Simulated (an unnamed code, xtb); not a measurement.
System: BH, net charge 0, triplet state. This is an excited triplet: at this geometry the singlet lies 1.31 eV lower at CCSD(T)/CBS(aug-cc-pVTZ,aug-cc-pVQZ). 
Geometry from a B3LYP-D3(BJ)/def2-TZVP (unnamed code) optimisation:
```xyz
2

B      0.0000     0.0000    -0.1987
H      0.0000     0.0000     0.9933
```
Charge 0, spin multiplicity 3.

Harmonic wavenumbers from GFN2-xTB (xtb, at its own minimum), cm⁻¹: 2738.

Task: Give the harmonic wavenumbers at B3LYP-D3(BJ)/def2-TZVP (unnamed code, finite differences of forces, unscaled).

Result: 2619 cm⁻¹. Zero-point energy 3.7 kcal/mol.

Task: From these and the geometry, give the ideal-gas thermochemistry at 298.15 K and 1 atm (rigid rotor, harmonic oscillator).

Result: Point group C∞v, rotational symmetry number 1. Rotational constants 385.8, 385.8 GHz. S(trans) 33.35, S(rot) 7.51, S(vib) 0.00, S(elec, spin only) 2.18, S 43.0 cal/(mol K). H(298) - H(0) 2.07 kcal/mol; G - E(el) -7.0 kcal/mol.
